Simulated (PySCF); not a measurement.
NICS in rings of unrelated molecules.

NICS is the negative of the GIAO shielding at a point without a nucleus: at the ring centre (0) and 1 Å above and below it (1); zz is the component along the ring normal. Level: GIAO PBE0/pcSseg-1 (PySCF, non-relativistic, gas phase) on the GFN2-xTB geometries, one conformer each. Atom numbers follow the mapped SMILES.

Problem. Order these rings by mean NICS(1)zz, lowest (most negative) first (ppm).
A. ring C3–C4–Si5–C6 in `[NH2:1][CH2:2][C:3]1=[CH:4][SiH2:5][C:6]1([SiH3:7])[SiH3:8]`
B. ring Si2–N3–Si4–Si5–N6 in `[CH3:1][Si@@H:2]1[NH:3][SiH2:4][SiH2:5][N:6]1[SiH3:7]`
C. ring C2–C3–C4–C5–C6 in `[O:1]=[C:2]1[CH:3]=[CH:4][CH:5]=[CH:6]1`
D. ring C3–C4–P5–C8–C9 in `[CH3:1][O:2][c:3]1[cH:4][p:5]([CH2:6][PH2:7])[cH:8][c:9]1[CH3:10]`
E. ring Si3–Si4–C5–N6 in `[SiH3:1][NH:2][Si@@H:3]1[SiH2:4][CH2:5][N:6]1[SiH3:7]`
F. ring Si3–C4–C5–C6–C10 in `[CH3:1][O:2][Si@@H:3]1[CH2:4][CH2:5][C@@H:6]([CH2:7][CH:8]=[O:9])[CH2:10]1`
G. ring Si4–C5–C6–C7 in `[CH3:1][CH2:2][CH2:3][Si@@H:4]1[CH2:5][CH2:6][C@@H:7]1[O:8][CH:9]=[O:10]`

Solution. D (-12.4), F (-4.7), B (-0.2), G (1.4), E (2.9), A (4.1), C (13.7).

```json
{"SMILES": "COc1cp(CP)cc1C", "ring": "5-membered ring with P; bonds drawn aromatic by RDKit's count", "NICS(0)": "-6.3", "NICS(1)": "-6.5", "NICS(1)zz": "-12.4", "HOMA": "0.03", "rms pucker (Å)": "0.04", "ring atoms with four or more neighbours": "0"}
{"SMILES": "CO[Si@@H]1CC[C@@H](CC=O)C1", "ring": "5-membered ring with Si; formal bonds all single", "NICS(0)": "-5.0", "NICS(1)": "-4.1", "NICS(1)zz": "-4.7", "HOMA": "–", "rms pucker (Å)": "0.19", "ring atoms with four or more neighbours": "5"}
{"SMILES": "C[Si@@H]1N[SiH2][SiH2]N1[SiH3]", "ring": "5-membered ring with 2 N and 3 Si; formal bonds all single", "NICS(0)": "-5.3", "NICS(1)": "-2.5", "NICS(1)zz": "-0.2", "HOMA": "–", "rms pucker (Å)": "0.04", "ring atoms with four or more neighbours": "3"}
{"SMILES": "CCC[Si@@H]1CC[C@@H]1OC=O", "ring": "4-membered ring with Si; formal bonds all single", "NICS(0)": "-1.5", "NICS(1)": "-1.8", "NICS(1)zz": "1.4", "HOMA": "–", "rms pucker (Å)": "0.12", "ring atoms with four or more neighbours": "4"}
{"SMILES": "[SiH3]N[Si@@H]1[SiH2]CN1[SiH3]", "ring": "4-membered ring with N and 2 Si; formal bonds all single", "NICS(0)": "-1.8", "NICS(1)": "-1.2", "NICS(1)zz": "2.9", "HOMA": "–", "rms pucker (Å)": "0.01", "ring atoms with four or more neighbours": "3"}
{"SMILES": "NCC1=C[SiH2]C1([SiH3])[SiH3]", "ring": "4-membered ring with Si; formal bonds 1 double, 3 single", "NICS(0)": "-0.2", "NICS(1)": "-1.8", "NICS(1)zz": "4.1", "HOMA": "–", "rms pucker (Å)": "0.00", "ring atoms with four or more neighbours": "2"}
{"SMILES": "O=C1C=CC=C1", "ring": "5-membered carbocycle; formal bonds 2 double, 3 single", "NICS(0)": "11.7", "NICS(1)": "3.3", "NICS(1)zz": "13.7", "HOMA": "-0.99", "rms pucker (Å)": "0.00", "ring atoms with four or more neighbours": "0"}
```

NICS(0) gives another order. The isotropic NICS(1) gives another order. HOMA uses Krygowski's 1993 parameters; it is left out where a ring has a four-coordinate atom, a triple bond, no multiple bond or a kind of bond without parameters. NICS(1) and NICS(1)zz are means over the two faces.

Run times: 7 timed runs behind this (PBE0/pcSseg-1 NMR shielding; inputs of 10 to 24 atoms) needed 13 s to 1.7 min of wall time each (median 70 s), on one thread of various Arm Neoverse and Intel Xeon processors (where recorded). Some hosts were shared with other jobs, which can slow a run.
